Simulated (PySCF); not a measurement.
C$_{3}$H$_{6}$Cl (SMILES [CH2-]CCCl), charge -1, singlet, at the geometry of the source list (in this run its highest filled SCF level lies above zero, so its values depend strongly on the basis, on diffuse functions most of all); PBE/pcseg-1 run with PySCF.

Here is a job for PySCF.
```python
from pyscf import gto, scf, dft

mol = gto.Mole()
mol.atom = '''
    C     0.049790   -0.684144    0.000000
    C     1.522748   -0.286968    0.000000
    C    -0.842839    0.541121    0.000000
    H    -0.179108   -1.293917    0.879201
    H    -0.179108   -1.293917   -0.879201
    Cl   -2.575649    0.097943    0.000000
    H     1.772043    0.305904   -0.884730
    H     1.772043    0.305904    0.884730
    H    -0.669958    1.154036    0.886460
    H    -0.669958    1.154036   -0.886460
'''
mol.basis = 'pcseg-1'
mol.charge = -1
mol.spin = 0
mol.verbose = 3
mol.build()

mf = dft.RKS(mol)
mf.xc = 'pbe'
mf.grids.level = 2
mf.kernel()
mf.analyze()
```

Q: Write the output that PySCF gives for this input, abridged.

A: 
```
converged SCF energy = -577.679272506364
**** MO energy ****
MO #1   energy= -100.452169106639  occ= 2
MO #2   energy= -9.74208481079588  occ= 2
MO #3   energy= -9.69083800410396  occ= 2
MO #4   energy= -9.61584331476521  occ= 2
MO #5   energy= -8.97622217474627  occ= 2
MO #6   energy= -6.80408755844927  occ= 2
MO #7   energy= -6.79493050493585  occ= 2
MO #8   energy= -6.79491945568734  occ= 2
MO #9   energy= -0.603490191606626 occ= 2
MO #10  energy= -0.490802909947954 occ= 2
MO #11  energy= -0.38164604662203  occ= 2
MO #12  energy= -0.314490427605184 occ= 2
MO #13  energy= -0.244004908142807 occ= 2
MO #14  energy= -0.200626775687518 occ= 2
MO #15  energy= -0.17650809391897  occ= 2
MO #16  energy= -0.15514093882487  occ= 2
MO #17  energy= -0.103720769919653 occ= 2
MO #18  energy= -0.0851229271442708 occ= 2
MO #19  energy= -0.0800294401877916 occ= 2
MO #20  energy= -0.0800085675948209 occ= 2
MO #21  energy= 0.0919321120482497 occ= 2
MO #22  energy= 0.180589231546307  occ= 0
MO #23  energy= 0.206102262143534  occ= 0
MO #24  energy= 0.223745015167726  occ= 0
MO #25  energy= 0.23521449066497   occ= 0
MO #26  energy= 0.259470314579382  occ= 0
MO #27  energy= 0.275525069254857  occ= 0
MO #28  energy= 0.310437318126504  occ= 0
MO #29  energy= 0.350527654878236  occ= 0
 ** Mulliken atomic charges  **
charge of    0C =     -0.15673
charge of    1C =     -0.70695
charge of    2C =     -0.17920
charge of    3H =      0.06391
charge of    4H =      0.06391
charge of    5Cl =     -0.30079
charge of    6H =      0.02553
charge of    7H =      0.02553
charge of    8H =      0.08239
charge of    9H =      0.08239

WARN: System has nonzero charge -1; the dipole moment is origin-dependent.
Location of origin: [0. 0. 0.]

Dipole moment(X, Y, Z, Debye): -0.70128,  1.65568, -0.00000
```
